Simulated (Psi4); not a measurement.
**CH3NaS (SMILES C[S][Na]), step by step**

Wanted: a structure relaxation (HF-3c/MINIX), then the harmonic vibrations, then a single-point energy (MP2/def2-TZVPP) of CH3NaS. Input form: a Python script.

Program for the calculation: Psi4 1.11.

### 1 Starting point

CH3NaS has 6 atoms, charge 0, and is taken as a singlet. As SMILES, `C[S][Na]`. All atoms were displaced at random from a relaxed shape. The run starts from this shape.

Bond lengths: C1–S2 1.914 Å, S2–Na3 2.488 Å, C1–H4 1.056 Å, C1–H5 1.086 Å, C1–H6 1.209 Å. Angles: C1–S2–Na3 105.0°, S2–C1–H4 102.8°, S2–C1–H5 110.3°, S2–C1–H6 108.0°, H4–C1–H5 117.1°, H4–C1–H6 109.2°, H5–C1–H6 109.0°.

### 2 A geometry optimisation at HF-3c/MINIX (density fitting) (run 1)

Input file calc.py:

```python
import psi4

psi4.set_memory(1600000000)
psi4.set_num_threads(1)
psi4.core.set_output_file('output.dat', False)

mol = psi4.geometry("""
C     -0.83164012     0.66273451    -0.88791994
S     -0.35921426    -2.40886980     0.96419685
Na     3.86756640    -1.97465798     2.97740146
H     -2.73584344     0.53570145    -1.47364245
H      0.58859111     0.83454841    -2.35887520
H     -0.60753939     2.40718983     0.56986392
units bohr
""")

options = {'geom_maxiter': 60}
psi4.set_options(options)

energy_value, wavefunction = psi4.optimize('hf-3c', return_wfn=True)
print(f'total energy {energy_value:.8f} hartree = {energy_value * 27.211386:.5f} eV')
mol.save_xyz_file('final.xyz', False)
for k, v in sorted(psi4.core.scalar_variables().items()):
    print(f'{k:45s} {v:18.10f}')
```

On the command line:

```console
$ python calc.py
```

output.dat:

```text
gradient() will perform analytic gradient computation.

   => Loading Basis Set <=

    Name: MINIX
    Role: ORBITAL
    Keyword: BASIS

   => HF3C: Empirical Dispersion <=

        s6 =       1.000000
        s8 =       0.877700
        a1 =       0.417100
        a2 =       2.914900

         ---------------------------------------------------------
                                   SCF
                              RHF Reference
                        1 Threads,   1525 MiB Core
         ---------------------------------------------------------

  ==> Geometry <==

    Molecular point group: c1
    Full point group: C1

    Geometry (in Bohr), charge = 0, multiplicity = 1:

       Center              X                  Y                   Z               Mass
    ------------   -----------------  -----------------  -----------------  -----------------
         C           -1.755742631021     2.243832984654    -2.107231718259    12.000000000000
         S           -1.283316771021    -0.827771325346    -0.255114928259    31.972071174400
         NA           2.943463888979    -0.393559505346     1.758089681741    22.989769282000
         H           -3.659945951021     2.116799924654    -2.692954228259     1.007825032230
         H           -0.335511401021     2.415646884654    -3.578186978259     1.007825032230
         H           -1.531641901021     3.988288304654    -0.649447858259     1.007825032230

  Running in c1 symmetry.

  Rotational constants: A =      0.54028  B =      0.13113  C =      0.10791 [cm^-1]
  Rotational constants: A =  16197.19646  B =   3931.31913  C =   3235.02968 [MHz]
  Nuclear repulsion =   98.131734914855812

  Charge       = 0
  Multiplicity = 1
  Electrons    = 36
  Nalpha       = 18
  Nbeta        = 18

  ==> Algorithm <==

  SCF Algorithm Type is DF.
  DIIS enabled.
  MOM disabled.
  Fractional occupation disabled.
  Guess Type is SAD.
  Energy threshold   = 1.00e-08
  Density threshold  = 1.00e-08
  Integral threshold = 1.00e-12

  ==> Primary Basis <==

  Basis Set: MINIX
    Blend: MINIX
    Number of shells: 17
    Number of basis functions: 31
    Number of Cartesian functions: 32
    Spherical Harmonics?: true
    Max angular momentum: 2

   => Loading Basis Set <=

    Name: (MINIX AUX)
    Role: JKFIT
    Keyword: DF_BASIS_SCF

  ==> Integral Setup <==

  DFHelper Memory: AOs need 0.004 GiB; user supplied 1.118 GiB.
  SCF_SUBTYPE=INCORE selected. In-core MEM_DF algorithm will be used.
  Using in-core AOs.

  ==> MemDFJK: Density-Fitted J/K Matrices <==

    J tasked:                   Yes
    K tasked:                   Yes
    wK tasked:                   No
    Memory [MiB]:              1144
    Algorithm:                 Core
    Schwarz Cutoff:           1E-12
    Mask sparsity (%):       2.0812
    Fitting Condition:        1E-10

   => Auxiliary Basis Set <=

  Basis Set: (MINIX AUX)
    Blend: DEF2-UNIVERSAL-JKFIT
    Number of shells: 115
    Number of basis functions: 369
    Number of Cartesian functions: 441
    Spherical Harmonics?: true
    Max angular momentum: 4

  Minimum eigenvalue in the overlap matrix is 2.3737122215E-01.
  Reciprocal condition number of the overlap matrix is 9.9188546502E-02.
    Using symmetric orthogonalization.

  ==> Pre-Iterations <==

  SCF Guess: Superposition of Atomic Densities via on-the-fly atomic UHF (no occupation information).

   -------------------------
    Irrep   Nso     Nmo
   -------------------------
     A         31      31
   -------------------------
    Total      31      31
   -------------------------

  ==> Iterations <==

                           Total Energy        Delta E     RMS |[F,P]|

   @DF-RHF iter SAD:  -594.34386536004672   -5.94344e+02   0.00000e+00
   @DF-RHF iter   1:  -595.74613614226200   -1.40227e+00   7.87839e-03 ADIIS/DIIS
   @DF-RHF iter   2:  -595.81552976775470   -6.93936e-02   3.11458e-03 ADIIS/DIIS
   @DF-RHF iter   3:  -595.82228356729820   -6.75380e-03   5.10206e-04 ADIIS/DIIS
   @DF-RHF iter   4:  -595.82279840268995   -5.14835e-04   1.47301e-04 ADIIS/DIIS
   @DF-RHF iter   5:  -595.82285629477713   -5.78921e-05   4.21264e-05 DIIS
   @DF-RHF iter   6:  -595.82286532833029   -9.03355e-06   1.43718e-05 DIIS
   @DF-RHF iter   7:  -595.82286648003321   -1.15170e-06   4.77962e-06 DIIS
   @DF-RHF iter   8:  -595.82286659477404   -1.14741e-07   1.13882e-06 DIIS
   @DF-RHF iter   9:  -595.82286660060004   -5.82600e-09   2.65719e-07 DIIS
   @DF-RHF iter  10:  -595.82286660088209   -2.82057e-10   4.64583e-08 DIIS
   @DF-RHF iter  11:  -595.82286660088801   -5.91172e-12   1.46236e-08 DIIS
   @DF-RHF iter  12:  -595.82286660088835   -3.41061e-13   3.59867e-09 DIIS
  Energy and wave function converged.

  ==> Post-Iterations <==

    Orbital Energies [Eh]
    ---------------------

    Doubly Occupied:

       1A    -91.086424     2A    -40.210161     3A    -11.118279
       4A     -8.722284     5A     -6.370534     6A     -6.368256
       7A     -6.367301     8A     -2.798616     9A     -1.493937
      10A     -1.493571    11A     -1.492598    12A     -0.917647
      13A     -0.727477    14A     -0.547422    15A     -0.500371
      16A     -0.368993    17A     -0.252463    18A     -0.240651

    Virtual:

      19A      0.014038    20A      0.080867    21A      0.093315
      22A      0.206137    23A      0.378518    24A      0.610862
      25A      0.747892    26A      0.786443    27A      1.052403
      28A      1.059022    29A      1.076997    30A      1.089730
      31A      1.186436

    Final Occupation by Irrep:
              A
    DOCC [    18 ]
    NA   [    18 ]
    NB   [    18 ]

  @DF-RHF Final Energy:  -595.82286660088835

   => Energetics <=

    Nuclear Repulsion Energy =             98.1317349148558122
[... 17 lines left out ...]
 Dipole X            :          6.9420573           -4.2165206            2.7255367
[... 111 lines left out ...]
	Measures of convergence in internal coordinates in au.
[... 113 lines left out ...]
   @DF-RHF iter   0:  -595.89544506131017   -5.95895e+02   6.82023e-03
[... 3 lines left out ...]
   @DF-RHF iter   4:  -595.83764799318533   -6.65850e-06   1.70791e-05 DIIS
[... 3 lines left out ...]
   @DF-RHF iter   8:  -595.83764880212118   -1.13118e-09   1.31287e-07 DIIS
[... 3 lines left out ...]
  Energy and wave function converged.
[... 14 lines left out ...]
    One-Electron Energy =               -1027.7309259678579565
[... 17 lines left out ...]
 Dipole Y            :         -3.8921196            4.4050583            0.5129387
[... 94 lines left out ...]
	   Step    Total Energy     Delta E     Max Force     RMS Force      Max Disp      RMS Disp
[... 78 lines left out ...]
   @DF-RHF iter   1:  -595.83899703917120   -5.67013e-03   1.68871e-04 ADIIS/DIIS
[... 3 lines left out ...]
   @DF-RHF iter   5:  -595.83902577007939   -6.13910e-08   1.64088e-06 DIIS
[... 3 lines left out ...]
   @DF-RHF iter   9:  -595.83902577969604   -1.02318e-11   1.42514e-08 DIIS
[... 11 lines left out ...]
  @DF-RHF Final Energy:  -595.83902577969684
[... 6 lines left out ...]
    Total Energy =                       -595.8390257796967262
[... 103 lines left out ...]
	                                 ==> Convergence Check <==
[... 82 lines left out ...]
                           Total Energy        Delta E     RMS |[F,P]|
[... 4 lines left out ...]
   @DF-RHF iter   3:  -595.83912311049926   -3.09288e-07   5.20793e-06 DIIS
[... 3 lines left out ...]
   @DF-RHF iter   7:  -595.83912317557258   -1.74055e-10   4.30139e-08 DIIS
[... 6 lines left out ...]
    Final Occupation by Irrep:
[... 11 lines left out ...]
    Two-Electron Energy =                 333.1432921226974599
[... 17 lines left out ...]
 Dipole Z            :          5.6244550           -4.4232990            1.2011559
[... 95 lines left out ...]
	  Convergence Criteria     1.00e-06 *    3.00e-04 *             o    1.20e-03 *             o
[... 77 lines left out ...]
   @DF-RHF iter   2:  -595.83913614802839   -7.14316e-07   8.72107e-06 DIIS
[... 3 lines left out ...]
   @DF-RHF iter   6:  -595.83913629104779   -2.17483e-10   5.54714e-08 DIIS
[... 6 lines left out ...]
    Final Occupation by Irrep:
[... 11 lines left out ...]
    Two-Electron Energy =                 333.1195554425234491
[... 17 lines left out ...]
 Dipole Z            :          5.6400193           -4.4287856            1.2112338
[... 95 lines left out ...]
	  Convergence Criteria     1.00e-06 *    3.00e-04 *             o    1.20e-03 *             o
[... 77 lines left out ...]
   @DF-RHF iter   2:  -595.83914446430924   -1.78510e-06   1.32499e-05 DIIS
[... 3 lines left out ...]
   @DF-RHF iter   6:  -595.83914486568551   -3.85398e-10   8.94488e-08 DIIS
[... 6 lines left out ...]
    Final Occupation by Irrep:
[... 11 lines left out ...]
    Two-Electron Energy =                 333.1308339251575603
[... 17 lines left out ...]
 Dipole Z            :          5.6721866           -4.4427991            1.2293875
[... 95 lines left out ...]
	  Convergence Criteria     1.00e-06 *    3.00e-04 *             o    1.20e-03 *             o
[... 77 lines left out ...]
   @DF-RHF iter   2:  -595.83915180741076   -1.42720e-05   3.70866e-05 DIIS
[... 3 lines left out ...]
   @DF-RHF iter   6:  -595.83915516875709   -2.07137e-09   2.56453e-07 DIIS
[... 3 lines left out ...]
  Energy and wave function converged.
[... 14 lines left out ...]
    One-Electron Energy =               -1028.4565071028453076
[... 17 lines left out ...]
 Dipole Y            :         -3.9985657            4.4504044            0.4518387
[... 94 lines left out ...]
	   Step    Total Energy     Delta E     Max Force     RMS Force      Max Disp      RMS Disp
[... 78 lines left out ...]
   @DF-RHF iter   1:  -595.83915503519836    7.87098e-05   2.06008e-05 DIIS
[... 3 lines left out ...]
   @DF-RHF iter   5:  -595.83915580442772   -2.46212e-09   2.00338e-07 DIIS
[... 3 lines left out ...]
  Energy and wave function converged.
[... 15 lines left out ...]
    Virtual:

      19A      0.013834    20A      0.080105    21A      0.093643
      22A      0.205529    23A      0.406741    24A      0.707366
      25A      0.714037    26A      0.823299    27A      1.049266
      28A      1.055143    29A      1.087404    30A      1.096479
      31A      1.207779

    Final Occupation by Irrep:
              A
    DOCC [    18 ]
    NA   [    18 ]
    NB   [    18 ]

  @DF-RHF Final Energy:  -595.83915580459461

   => Energetics <=

    Nuclear Repulsion Energy =             99.5486336761631492
    One-Electron Energy =               -1028.4186868430956565
    Two-Electron Energy =                 333.0412655323478930
    Total Energy =                       -595.8391558045946113

Computation Completed

Properties will be evaluated at   0.000000,   0.000000,   0.000000 [a0]

Properties computed using the SCF density matrix

 Multipole Moments:

 ------------------------------------------------------------------------------------
     Multipole            Electronic (a.u.)      Nuclear  (a.u.)        Total (a.u.)
 ------------------------------------------------------------------------------------

 L = 1.  Multiply by 2.5417464519 to convert [e a0] to [Debye]
 Dipole X            :          7.0389356           -4.3601622            2.6787735
 Dipole Y            :         -4.0003443            4.4516308            0.4512866
 Dipole Z            :          5.7842656           -4.4880318            1.2962337
 Magnitude           :                                                    3.0099350

 ------------------------------------------------------------------------------------

	total time  =          1 seconds =       0.02 minutes

         ------------------------------------------------------------
                                   SCF GRAD
         ------------------------------------------------------------

  ==> Geometry <==

    Molecular point group: c1
    Full point group: C1

    Geometry (in Bohr), charge = 0, multiplicity = 1:

       Center              X                  Y                   Z               Mass
    ------------   -----------------  -----------------  -----------------  -----------------
         C           -1.802132771287     2.221988769743    -2.032531237811    12.000000000000
         S           -1.225485803181    -0.777759026742    -0.323629048602    31.972071174400
         NA           2.901837190041    -0.452718974740     1.827283053405    22.989769282000
         H           -3.724944124168     2.230546829663    -2.758971652016     1.007825032230
         H           -0.538602282587     2.448833197129    -3.630642768010     1.007825032230
         H           -1.596255370476     3.864371344829    -0.825278789030     1.007825032230

  Nuclear repulsion =   99.548633676163149

   => Auxiliary Basis Set <=

  Basis Set: (MINIX AUX)
    Blend: DEF2-UNIVERSAL-JKFIT
    Number of shells: 115
    Number of basis functions: 369
    Number of Cartesian functions: 441
    Spherical Harmonics?: true
    Max angular momentum: 4

  -Total Gradient:
     Atom            X                  Y                   Z
    ------   -----------------  -----------------  -----------------
       1        0.000013903252    -0.000020052614    -0.000030437079
       2        0.000062352696     0.000069369863     0.000035611130
       3       -0.000074116787    -0.000012307947    -0.000045645491
       4       -0.000019552566    -0.000020844213     0.000003248310
       5        0.000012274902     0.000003220727     0.000013288742
       6        0.000005138493    -0.000019385820     0.000023934386

	total time  =          0 seconds =       0.00 minutes

    			-----------------------------------------

    			 OPTKING 3.0: for geometry optimizations

    			        with contributions from

    			-----------------------------------------

	                            ===> Fragment 1 <==

	 Z (Atomic Numbers)          Masses                          Geom
	       6.000000            12.000000         -1.80213277  2.22198877 -2.03253124
	      16.000000            31.972071         -1.22548580 -0.77775903 -0.32362905
	      11.000000            22.989769          2.90183719 -0.45271897  1.82728305
	       1.000000             1.007825         -3.72494412  2.23054683 -2.75897165
	       1.000000             1.007825         -0.53860228  2.44883320 -3.63064277
	       1.000000             1.007825         -1.59625537  3.86437134 -0.82527879

	 - Coordinate -           - BOHR/RAD -       - ANG/DEG -
	 R(1,2)           =         3.500194           1.852223
	 R(1,4)           =         2.055479           1.087712
	 R(1,5)           =         2.049861           1.084739
[... 11 lines of this table left out ...]
	 D(3,2,1,6)       =        -0.914822         -52.415424

	        --- Internal Coordinate Step in ANG or DEG, aJ/ANG or AJ/DEG ---
	-------------------------------------------------------------------------------
	           Coordinate      Previous         Force          Change          New
	           ----------      --------        ------          ------        ------
	               R(1,2)       1.85222        0.00046        0.00004       1.85226
	               R(1,4)       1.08771       -0.00014       -0.00001       1.08771
	               R(1,5)       1.08474        0.00002        0.00003       1.08477
[... 11 lines of this table left out ...]
	           D(3,2,1,6)     -52.41542        0.00000        0.65652     -51.75890
	-------------------------------------------------------------------------------

	                                 ==> Convergence Check <==

	Measures of convergence in internal coordinates in au.

	Criteria marked as inactive (o), active & met (*), and active & unmet ( ).

	----------------------------------------------------------------------------------------------
	   Step    Total Energy     Delta E     Max Force     RMS Force      Max Disp      RMS Disp
	----------------------------------------------------------------------------------------------
	  Convergence Criteria     1.00e-06 *    3.00e-04 *             o    1.20e-03 *             o
	----------------------------------------------------------------------------------------------
	     8    -595.83915580   -6.35e-07 *    8.75e-05 *    3.26e-05 o    1.15e-02      5.14e-03 o  ~
	----------------------------------------------------------------------------------------------

Next Geometry in Ang
	Fragment 1 (Ang)

	    C  -0.9535075761   1.1757328476  -1.0763994185
	    S  -0.6453465686  -0.4137200777  -0.1766468341
	   Na   1.5337239977  -0.2381557533   0.9730567516
	    H  -1.9729834862   1.1821289145  -1.4555223439
	    H  -0.2891735347   1.2960982234  -1.9254525870
	    H  -0.8401470338   2.0437592677  -0.4368624107

    Final optimized geometry and variables:
    Molecular point group: c1
    Full point group: C1

    Geometry (in Bohr), charge = 0, multiplicity = 1:

    C           -1.802132771287     2.221988769743    -2.032531237811
    S           -1.225485803181    -0.777759026742    -0.323629048602
    NA           2.901837190041    -0.452718974740     1.827283053405
    H           -3.724944124168     2.230546829663    -2.758971652016
    H           -0.538602282587     2.448833197129    -3.630642768010
    H           -1.596255370476     3.864371344829    -0.825278789030

[set-up sections that repeat, and orbital energies of the middle runs, are left out above]
```

Standard output:

```text
Some dependencies such as QCElemental have not yet finished migration to pydantic v2. If issues are encountered please downgrade pydantic or upgrade QCElemental as appropriate
Optimizer: Optimization complete!
total energy -595.83915580 hartree = -16213.60926 eV
CURRENT ENERGY                                   -595.8391558046
CURRENT REFERENCE ENERGY                         -595.8391558046
DD SOLVATION ENERGY                                 0.0000000000
DISPERSION CORRECTION ENERGY                       -0.0186233046
HF KINETIC ENERGY                                 595.2409976724
HF POTENTIAL ENERGY                             -1191.0801534770
HF TOTAL ENERGY                                  -595.8287876346
HF VIRIAL RATIO                                     2.0010049008
HF3C DISPERSION CORRECTION ENERGY                  -0.0186233046
NUCLEAR REPULSION ENERGY                           99.5486336762
ONE-ELECTRON ENERGY                             -1028.4186868431
OPTIMIZATION ITERATIONS                             8.0000000000
PCM POLARIZATION ENERGY                             0.0000000000
PE ENERGY                                           0.0000000000
SCF ITERATION ENERGY                             -595.8391558046
SCF ITERATIONS                                      8.0000000000
SCF TOTAL ENERGY                                 -595.8391558046
TWO-ELECTRON ENERGY                               333.0412655323
```

Run time: 5.7 s. Hardware: 1 thread of Intel Xeon 6975P-C (Granite Rapids), shared host; peak memory 0.21 GiB.

Steps, from the record of the run:

| step | energy from the first frame kept (eV) | largest force (eV/Å) |
| --- | --- | --- |
| 0 | 0.0000 | 5.5195 |
| 1 | -0.4022 | 1.6956 |
| 2 | -0.4397 | 0.4516 |
| 3 | -0.4424 | 0.1433 |
| 4 | -0.4427 | 0.0462 |
| 5 | -0.4430 | 0.0220 |
| 6 | -0.4432 | 0.0134 |
| 7 | -0.4433 | 0.0051 |

After the run. Bond lengths: C1–S2 1.852 Å, S2–Na3 2.469 Å, C1–H4 1.088 Å, C1–H5 1.085 Å, C1–H6 1.084 Å. Angles: C1–S2–Na3 108.1°, S2–C1–H4 109.3°, S2–C1–H5 112.0°, S2–C1–H6 112.5°, H4–C1–H5 107.5°, H4–C1–H6 107.4°, H5–C1–H6 108.0°.

(Part 1 of 2 ends here.)
